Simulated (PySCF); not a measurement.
Task: What does the GFN2-xTB structure of `CCC(Cl)CC` (3-chloropentane) look like in three dimensions?

Result: 
```
atom  x, y, z in Å
C1    -2.5334    0.2573    0.2419
C2    -1.2607   -0.5799    0.2061
C3    -0.0064    0.2659    0.0198
Cl4   -0.0740    1.0588   -1.5899
C5     1.2770   -0.5514    0.1132
C6     2.5306    0.3139    0.0543
H7    -3.4009   -0.3828    0.3808
H8    -2.6549    0.8062   -0.6881
H9    -2.4970    0.9725    1.0610
H10   -1.1605   -1.1272    1.1468
H11   -1.3214   -1.3105   -0.6031
H12    0.0109    1.0837    0.7461
H13    1.2943   -1.2824   -0.6979
H14    1.2592   -1.0989    1.0591
H15    2.5385    1.0309    0.8730
H16    2.5717    0.8626   -0.8832
H17    3.4200   -0.3068    0.1302
```

Orientation and origin are arbitrary. Atoms count from 1 in this order. Of the pairs four or more bonds apart, Cl4···H16 is among the closest relative to their van der Waals radii: 2.75 Å, 93 % of the sum of Bondi's values. All 4 C–C bonds measure 1.524 Å.

Bonds between heavy atoms (Å): C1–C2 1.524, C2–C3 1.524, C3–Cl4 1.796, C3–C5 1.524, C5–C6 1.524.

Structure optimised with GFN2-xTB, isolated species.

Point group: Cs (every atom within 0.08 Å of its image). Stationary, but not proved a minimum. The numbers are those of one conformer (C1–C2–C3–Cl4 -64°, C2–C3–C5–C6 -175°).

These are computed values.

The TDDFT B3LYP/def2-SVPD run behind this (17 atoms in its input) took 52 s of wall time on one thread (processor not recorded).
